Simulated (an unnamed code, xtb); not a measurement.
# Group exchange: C2HF + H2O2 → C2H2O + HOF

Species: C2HF (fluoroacetylene) `C#CF`, singlet; H2O2 (hydrogen peroxide) `OO`, singlet; C2H2O (ethynol) `C#CO`, singlet; HOF (hypofluorous acid) `OF`, singlet. The partners trade F for OH: C–F and O–OH bonds give way to C–OH and O–F.

Shapes, held fixed at every level: PBE0-D4/def2-TZVP. Flexible molecules stand in one conformer, not always the lowest. Programs: unnamed code, xtb 6.7.1. The zero-point and thermal change to 298 K, harmonic and unscaled (PBE0-D4/def2-TZVP), is -3.1 kJ/mol.

Q: Estimate ΔH(298 K) of this reaction.

A: The highest level, CCSD(T)/CBS estimate, gives ΔH(298 K) = +36.1 kJ/mol; the levels span +24.5 to +40.6. The column of differences is taken from that level and isn't an error. No measured value is set beside it here. The CBS estimate extrapolates MP2 from def2-TZVPP and def2-QZVPP and adds CCSD(T) − MP2 in the triple-zeta set, cores frozen. Core time is wall time times threads, on shared x86 and Arm servers, and rough.

| level | kind | ΔH(298 K) (kJ/mol) | less CCSD(T)/CBS estimate | core time (sum over the molecules) |
| --- | --- | --- | --- | --- |
| GFN2-xTB | semi-empirical | +24.5 | -11.6 | – |
| HF/def2-TZVPP | Hartree–Fock | +40.6 | +4.5 | – |
| B3LYP-D4/def2-TZVPP | global hybrid | +31.8 | -4.3 | 8.4 s |
| BHLYP-D4/def2-TZVPP | global hybrid | +35.7 | -0.4 | 12 s |
| PBE0-D4/def2-TZVPP | global hybrid | +32.3 | -3.8 | 16 s |
| B2PLYP/def2-TZVPP | double hybrid | +34.2 | -1.9 | 18 s |
| MP2/def2-TZVPP | perturbation theory | +38.3 | +2.2 | – |
| CCSD(T)/CBS estimate | coupled cluster or CI | +36.1 | 0.0 | 3.8 min |

Timing: runs on various AMD EPYC, Arm Neoverse and Intel Xeon processors (where recorded). Of these: PBE0-D4/def2-TZVP vibrational analysis in the unnamed code (4 runs, 3 to 5 atoms), 3.3 to 20 s each on 2 to 4 threads. The times give a sense of scale. Some hosts were shared, so the times are rough. The unnamed code was a development build.
